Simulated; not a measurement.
Rock-salt RbF was calculated with BLYP (PAW).

Settings: plane-wave cutoff 520 eV, 10×10×10 k mesh, Fermi–Dirac smearing 0.01 eV, scalar-relativistic PAW data made under PBE.

On both sides of the equilibrium volume: at 23.962 Å³/atom the pressure is 0.51 GPa and the direct gap at Γ 5.548 eV; at 24.940 Å³/atom they are -0.43 GPa and 5.366 eV. The fitted bulk modulus is 23.2 GPa.

**Question.** Work out the volume deformation potential of this gap and its pressure coefficient, in two ways.

**Answer.** a_V = dE_g/d ln V = (5.366 − 5.548)/ln(24.940/23.962) = -4.55 eV. Since dP = −B d ln V, dE_g/dP = −a_V/B = 196 meV/GPa. Straight from the pressures: (5.548 − 5.366)/(0.51 − (-0.43)) = 194 meV/GPa. At this level and over this range the gap at Γ widens under pressure.

Spin–orbit coupling is not included.

The program is a quantum-chemistry and plane-wave code.
